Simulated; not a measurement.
Results of LDA (plane waves, PAW) for rock-salt SrSe.

Total energies, extrapolated to zero smearing (they compare only within this program, potentials and cutoff):

```csv
system,energy (eV/atom)
"rock-salt SrSe, relaxed",-4415.9161
fcc Sr,-3444.3173
trigonal Se,-5383.2601
```

Q: Work out the formation enthalpy per atom.

A: ΔH_f ≈ ΔE = -4415.9161 − [1 × (-3444.3173) + 1 × (-5383.2601)]/2 = -2.127 eV/atom (0 K, no vibrations). The reference value is -1.999 eV/atom (measured, 298 K, copied from a table, unchecked, not corrected to a static lattice; as tabulated in the CRC Handbook), a difference of -0.128 eV/atom.

The PAW data were made under PBE.
